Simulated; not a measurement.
in.yaml

```yaml
crystal:
  periodic: [false, false, false]
  atoms:
    - {symbol: B, position_ang: [0.000000, -0.025716, 0.737241]}
    - {symbol: B, position_ang: [0.000000, -0.025716, -1.025223]}
    - {symbol: H, position_ang: [0.000000, 1.601348, 1.728043]}
    - {symbol: H, position_ang: [0.000000, -1.049701, 1.360797]}
basis:
  gaussian: {orbitals: def2-SVP}
magnetization: {spin_polarized: true, initial_magnetization: 0}
hamiltonian: {xc: {name: B3LYP}}
correlation: {method: bccd, electrons: all}
output: {forces: true}
```

```sh
$ dft run in.yaml --threads 1 --pin off --events-out ev --progress --plain --max-ram 2393MiB
```

Question: Roughly how long does this take on 1 thread of Arm Neoverse N1, shared host, and how much host memory?

Answer: 15 s wall and 0.16 GiB.

```
395 factors; integrals over basis functions are off by at most 1.6e-3 eV
mean field evaluation 1: about -1376.0635 eV, gradient 6.4e0 eV
mean field evaluation 2: about -1376.0593 eV, gradient 6.4e0 eV
mean field evaluation 4: about -1376.4246 eV, gradient 1.5e0 eV
mean field evaluation 8: about -1376.4494 eV, gradient 3.3e-3 eV
mean field evaluation 16: about -1376.5583 eV, gradient 7.3e-1 eV
mean field evaluation 32: about -1374.3340 eV, gradient 1.5e1 eV
mean field evaluation 64: about -1376.4494 eV, gradient 2.4e-6 eV
mean field evaluation 96: about -1376.6928 eV, gradient 6.5e-1 eV
mean field -1376.81416102 eV, -50.5969871792 hartree, gradient 3.4e-6 eV, S^2 0.802436; 12 other end points of the search recorded, 0 dependent functions left out
reference -1366.78974443 eV, -50.2285966643 hartree; 6, 6 occupied and 32, 32 virtual orbitals, 395 factors
second order -3.75417456 eV of doubles, -0.25254749 eV of singles
cycle   1  -4.51930909 eV  change   -5.2e-1 eV  update   8.3e-2
cycle   2  -4.76308242 eV  change   -2.4e-1 eV  update   3.7e-2
...
cycle  17  -4.90247570 eV  change   -3.5e-5 eV  update   3.1e-5
cycle  18  -4.90248807 eV  change   -1.2e-5 eV  update   1.5e-5
cycle  19  -4.90248739 eV  change    6.8e-7 eV  update   8.3e-6
cycle  20  -4.90248476 eV  change    2.6e-6 eV  update   5.2e-6
cycle  21  -4.90248239 eV  change    2.4e-6 eV  update   3.1e-6
cycle  22  -4.90248162 eV  change    7.7e-7 eV  update   2.0e-6
cycle  23  -4.90248200 eV  change   -3.8e-7 eV  update   1.1e-6
cycle  24  -4.90248231 eV  change   -3.1e-7 eV  update   5.0e-7
cycle  25  -4.90248241 eV  change   -9.8e-8 eV  update   2.8e-7
cycle  26  -4.90248249 eV  change   -8.8e-8 eV  update   1.5e-7
the calculation of the forces begins
Total energy: -1371.69222692 eV, -50.4087595729 hartree
Atom 0 at     0.000000    -0.025716     0.737241 Å, force    -0.000000     2.706278     0.630587 eV/Å
Atom 1 at     0.000000    -0.025716    -1.025223 Å, force     0.000000     0.239497     0.976576 eV/Å
Atom 2 at     0.000000     1.601348     1.728043 Å, force     0.000000    -2.984890    -1.886371 eV/Å
Atom 3 at     0.000000    -1.049701     1.360797 Å, force    -0.000000     0.039115     0.279207 eV/Å
Dipole moment:     0.000000    -0.136687     0.096137 e Å
```

Forces (eV/Å):
```
B    0.000  2.706  0.631
B    0.000  0.239  0.977
H    0.000 -2.985 -1.886
H    0.000  0.039  0.279
```
